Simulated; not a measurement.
System: fcc Al. Method: r²SCAN+rVV10 (PAW).

Run with plane-wave cutoff 600 eV, 20×20×20 k mesh, Fermi–Dirac smearing 0.1 eV, finite displacements, scalar-relativistic PAW data made under PBE.

Computed at the level's own relaxed cell.

```cif
data_Al4
_chemical_formula_sum 'Al4'
_space_group_name_H-M_alt 'Fm-3m'
_space_group_IT_number 225
_space_group_name_Hall '-F 4 2 3'
_cell_length_a 3.98700
_cell_length_b 3.98700
_cell_length_c 3.98700
_cell_angle_alpha 90.000
_cell_angle_beta 90.000
_cell_angle_gamma 90.000
loop_
_atom_site_label
_atom_site_type_symbol
_atom_site_symmetry_multiplicity
_atom_site_Wyckoff_symbol
_atom_site_fract_x
_atom_site_fract_y
_atom_site_fract_z
_atom_site_occupancy
Al1 Al 4 a 0.00000 0.00000 0.00000 1
```
(The calculation used a cell of 1 atom; values per cell refer to that cell.)

Harmonic phonon frequencies (cm⁻¹; i marks an imaginary mode):

```tsv
q point	frequencies
X	224 224 348
L	162 162 351
```

No imaginary mode appears at these points.
